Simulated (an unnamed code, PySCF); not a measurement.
Molecule: C5H12O (charge 0, singlet). SMILES: CC(CCO)C
Geometry: optimised at B3LYP-D3(BJ)/def2-TZVP (unnamed code).

PBE/6-31G* beside other levels, property by property. Terms: no spin-orbit coupling; atomisation electronic, to ground-state atoms; UHF or UKS for open shells; valence correlation only; 6-311+G** with 5d; non-relativistic; six Cartesian d functions in 6-31G* and its kin unless marked 5d; no dispersion term unless named. Basis-set limits of correlation are two-point, X^-3; Hartree-Fock from the larger set. The bracket is a focal-point correction in the basis named. First-principles rows: single points at B3LYP-D3(BJ) geometries (unnamed code), with unscaled harmonic terms from B3LYP/6-31G* (unnamed code) at its own minima, enthalpies of formation by atomisation with measured atoms.

Measured values: CRC Handbook, as tabulated in the package chemicals; they hold spin-orbit and core effects, anharmonicity and other conformers. For CC(C)CCO (enthalpy of formation at 298 K) the tabulated value and CCSD(T)/CBS(cc-pVTZ,cc-pVQZ) (unnamed code) part by 3.4 kcal/mol: another conformer or state, missing terms or a fault of the table's entry are possible. Coupled cluster (unnamed code) is a level with limits of its own, used here on species with T1 under 0.025 (0.045 for open shells) and stable references: (a) RI-MP2/CBS(cc-pVTZ,cc-pVQZ)+[CCSD(T)-MP2]/cc-pVTZ; (b) CCSD(T)/CBS(cc-pVTZ,cc-pVQZ).

```tsv
property	PBE/6-31G* (unnamed code)	BP86/def2-SVP (PySCF)	B3LYP/6-311+G** (unnamed code)	B3LYP-D3(BJ)/def2-TZVPD (unnamed code + dftd3)	to compare with
C-H bond dissociation enthalpy at 298 K, to [CH2]C(C)CCO + H atom (kcal/mol)	99.5	100.1	98.9	99.4	102.3 coupled cluster (a)
enthalpy of formation at 298 K (kcal/mol)	-95.5	-116.5	-48.4	-68.6	-71.9 measured
proton affinity at O (heteroatom site), enthalpy at 298 K, to CC(C)CC[OH2+] (kcal/mol)	191.4	191.7	189.5	190.0	189.1 coupled cluster (a)
C-H bond dissociation enthalpy at 298 K, to C[C](C)CCO + H atom (kcal/mol)	90.8	91.6	91.9	92.6	97.4 coupled cluster (a)
C-C bond dissociation enthalpy at 298 K, to C[CH]C + [CH2]CO (kcal/mol)	84.1	80.5	75.6	79.8	88.4 coupled cluster (a)
atomisation energy (kcal/mol)	1719.4	1740.3	1672.2	1692.5	1692.2 coupled cluster (b)
```

As the rows show:
- C-H bond dissociation enthalpy at 298 K, to [CH2]C(C)CCO + H atom: PBE/6-31G* lies 2.8 kcal/mol below coupled cluster.
- enthalpy of formation at 298 K: PBE/6-31G* lies 23.6 kcal/mol below the measured value.
- proton affinity at O (heteroatom site), enthalpy at 298 K, to CC(C)CC[OH2+]: PBE/6-31G* lies 2.3 kcal/mol above coupled cluster.
- C-H bond dissociation enthalpy at 298 K, to C[C](C)CCO + H atom: PBE/6-31G* lies 6.6 kcal/mol below coupled cluster.
- C-C bond dissociation enthalpy at 298 K, to C[CH]C + [CH2]CO: PBE/6-31G* lies 4.3 kcal/mol below coupled cluster.
- atomisation energy: PBE/6-31G* lies 27.2 kcal/mol above coupled cluster.

The properties are those with a value to compare with, at most eight drawn at random. No case is left out for the size of its miss. Left out are saddle points of the reference geometry, anions that the best level run finds unbound, excited spin states, species near biochemistry, 298 K rows of species without real B3LYP wavenumbers, cases with under five habitual levels, runs that failed or that the program found above a lower state of the same kind, table entries that another table contradicts, and a share of species set aside by lot.
